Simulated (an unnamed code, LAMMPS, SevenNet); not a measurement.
# How the volume per atom of Ge (P6₃/mmc, No. 194; start mp-1091415; another form than the element's usual one) moves with the method

No measured value is used here.

```tsv
level (code)	value (Å³/atom)
SevenNet-l3i5 (SevenNet)	23.85
SNAP Ge_Zuo_JPCA2020.quadratic.snap (LAMMPS)	23.88
SNAP Ge_Zuo_JPCA2020.snap (LAMMPS)	25.09
LDA (unnamed code)	22.17
PBE (unnamed code)	23.87
PBEsol (unnamed code)	22.81
PBE-D3(BJ) (unnamed code)	23.11
PBE-D4 (unnamed code)	23.06
```

SevenNet-l3i5, SNAP Ge_Zuo_JPCA2020.quadratic.snap, SNAP Ge_Zuo_JPCA2020.snap, LDA, PBE, PBEsol, PBE-D3(BJ), PBE-D4: the relaxation could not lower the start's symmetry, so the cell can be a saddle point above a distorted one. The unnamed code's density-functional and Hartree–Fock values are scalar-relativistic unless marked +SOC, with PAW data made under PBE.

Machine-learned potentials (SNAP Ge_Zuo_JPCA2020.quadratic.snap, SNAP Ge_Zuo_JPCA2020.snap, SevenNet-l3i5) are trained on DFT data, which may include these solids.

A start named mp-… is a Materials Project structure, which can be a computed phase never made.

The unnamed code is a first-principles code.
